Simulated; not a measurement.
**Structure relaxation of Pt2S3**

These are results of an electronic-structure code, DFT PBE, scalar-relativistic, plane waves, PAW, not measurements. Cutoff 420 eV, Γ-centred k mesh, Gaussian smearing, no spin polarisation in the final step.

The start puts Pt2S3 on the A-type sesquioxide structure type (P-3m1, No. 164), with Pt in place of La, S in place of O, at a guessed volume.

```yaml
crystal:
  lattice:
    - [4.07946, 0.00000, 0.00000]
    - [-2.03973, 3.53292, 0.00000]
    - [0.00000, 0.00000, 6.34698]
  atoms:
    - { symbol: Pt, position: [0.33333, 0.66667, 0.24500] }
    - { symbol: Pt, position: [0.66667, 0.33333, 0.75500] }
    - { symbol: S, position: [0.00000, 0.00000, 0.00000] }
    - { symbol: S, position: [0.33333, 0.66667, 0.64500] }
    - { symbol: S, position: [0.66667, 0.33333, 0.35500] }
```

Steps on the 6×6×4 mesh (5 atoms). 12 of 20 steps are shown, and the free energy counts from the last. Trial steps that were taken back and renewals of the plane-wave basis can be among the rows.

| step | ΔF (meV/atom) | V (Å³/atom) | P (GPa) | largest force component (eV/Å) |
| --- | --- | --- | --- | --- |
| 1 | 304.1 | 18.30 | -5.65 | 0.785 |
| 3 | 239.4 | 17.09 | 0.33 | 0.285 |
| 4 | 209.4 | 17.16 | 1.87 | 0.521 |
| 6 | 108.6 | 17.55 | 2.93 | 0.621 |
| 8 | 41.1 | 17.86 | 0.13 | 0.190 |
| 10 | 39.3 | 18.04 | 0.22 | 0.281 |
| 11 | 44.2 | 18.29 | -0.81 | 0.475 |
| 13 | 18.9 | 18.06 | 1.57 | 0.007 |
| 15 | 9.3 | 18.33 | 0.79 | 0.029 |
| 17 | 0.9 | 19.09 | 0.41 | 0.099 |
| 18 | 0.7 | 19.26 | -0.62 | 0.102 |
| 20 | 0.0 | 19.21 | 0.05 | 0.003 |

A final relaxation ran on a 12×12×6 mesh. The relaxed crystal, P-3m1 (No. 164):

Space group P-3m1 (No. 164). a = 3.598 Å, b = 3.598 Å, c = 8.760 Å, α = 90.00°, β = 90.00°, γ = 120.00°
```json
{"atom": "Pt", "site": "2d", "symmetry": "3m.", "x": "0.3333", "y": "0.6667", "z": "0.1850"}
{"atom": "S", "site": "1a", "symmetry": "-3m.", "x": "0.0000", "y": "0.0000", "z": "0.0000"}
{"atom": "S", "site": "2d", "symmetry": "3m.", "x": "0.3333", "y": "0.6667", "z": "0.6914"}
```

For Pt2S3, the volume per atom is 19.6 Å³ and the density is 8.2 g/cm³. The energy over the elements is -0.12 eV/atom and the gap on the 12×12×6 mesh is 0 eV (a metal).

The zero of energy is the elements' standard structures at the same level; no fitted shifts are applied.

The final run used a 12×12×6 mesh on its 5-atom cell and 0.10 eV smearing. For metals, differences of a few meV/atom aren't resolved. No dispersion correction is applied, so the spacing between layers, chains or molecules is poorly fixed, and with it the volume and density. Spin–orbit coupling is left out.

A structure relaxed within its symmetry needn't be a true minimum.

Cost: 3 runs of about 2.9 core-minutes in all, on Arm Neoverse V2 (shared hosts).